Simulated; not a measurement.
**Rock-salt SrSe**

Method: PBE (PAW).

Settings: plane-wave cutoff 520 eV, 10×10×10 k mesh, Fermi–Dirac smearing 0.01 eV, scalar-relativistic PAW data made under PBE.

Cell: measured lattice: a = b = c = 6.2340 Å, α = β = γ = 90.00°.

For rock-salt SrSe, the band gap is 2.19 eV and the smallest direct gap on the k points sampled is 2.76 eV. The Γ–Γ gap comes out as 3.02 eV.

Note: cell and atoms aren't relaxed at this level (pressure 1.3 GPa).

Spin–orbit coupling is not included.

Static lattice: no zero-point or thermal effects.
